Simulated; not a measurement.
C3H6, SMILES `[CH2]C[CH2]` (charge 0, multiplicity 3).

Z-matrix (Å, degrees):
```
C
H 1 1.0987
H 1 1.1022 2 104.85
C 1 1.4861 2 110.19 3 117.94
H 4 1.0811 1 120.93 2 32.71
H 4 1.0816 5 117.91 1 -171.46
C 1 1.4989 2 108.90 3 -115.99
H 7 1.0806 1 121.25 2 -130.89
H 7 1.0825 8 118.67 1 176.77
```
Charge 0, spin multiplicity 3.

Problem. Give the natural occupations of the active orbitals, the CASSCF energy and the corrected energy for frozen-core SC-NEVPT2@CASSCF(6e,6o)/cc-pVTZ // B3LYP-D3(BJ)/def2-TZVP.

Solution. 
```yaml
natural_occupations: 1.98, 1.98, 1.00, 1.00, 0.02, 0.02
CASSCF energy: -117.0687 Ha
corrected_energy: -117.4997 Ha
```
